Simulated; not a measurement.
Results of r²SCAN+rVV10 (plane waves, PAW) for solid ammonia.

Settings: plane-wave cutoff 560 eV, 8×8×8 k mesh, Fermi–Dirac smearing 0.01 eV, scalar-relativistic PAW data made under PBE.

Properties against volume:

Shape and atoms are relaxed at each volume.

```
V (Å³/atom)  P (GPa)  direct gap at Γ (eV)
-----------  -------  --------------------
7.021           0.44                 5.171
7.167           0.19                 5.110
7.314          -0.01                 5.053
7.460          -0.20                 5.000
7.606          -0.36                 4.950
```

A straight line through the gaps at Γ against ln V gives a volume deformation potential dE_g(Γ)/d ln V of -2.8 eV: the gap at Γ widens under compression.

Note: the bulk modulus comes from volumes at which shape and atoms were relaxed.
